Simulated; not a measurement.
**How the elastic constant C66 of corundum (α-Al2O3) moves with the method**

No measured elastic constant is used here; the PBEsol and r²SCAN rows are at the measured cell, the others at each level's own relaxed cell.

```tsv
level (code)	value (GPa)	cell (Å³/atom)
LDA	…	8.32
PBE	150	8.76
PBEsol	158	8.48
r²SCAN	169	8.48
HSE06	167	8.46
```

**Question.** What belongs in the gaps?

**Answer.** 
- LDA, value (GPa): 165

Values are at the level's own relaxed cell; PBEsol at the measured cell; r²SCAN at the measured cell. Cutoffs differ between the levels. The program's density-functional and Hartree–Fock values are scalar-relativistic unless marked +SOC, with PAW data made under PBE.
